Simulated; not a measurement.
System: zinc-blende MgTe (metastable phase). Method: r²SCAN (PAW).

Run with plane-wave cutoff 600 eV, 10×10×10 k mesh, scalar-relativistic PAW data made under PBE.

Computed at the level's own relaxed cell.

Hill averages of the elastic tensor: K = 37.4 GPa, G = 13.6 GPa. Volume 33.789 Å³/atom, mean atomic mass 75.953 u.

Q: Work out the density, the sound velocities of a polycrystal and the elastic Debye temperature at this level.

A: ρ = 1.66054 × 75.953/33.789 = 3.733 g/cm³. v_l = √[(K + 4G/3)/ρ] = 3.857 km/s and v_t = √(G/ρ) = 1.909 km/s. The mean follows from 3/v_m³ = 1/v_l³ + 2/v_t³: v_m = 2.143 km/s. Θ_D = (ħ/k_B) v_m (6π²/V)^(1/3) = 76.38 K Å s/km × 2.143 × 1.2057 Å⁻¹ = 197 K, counting all atoms of the cell.
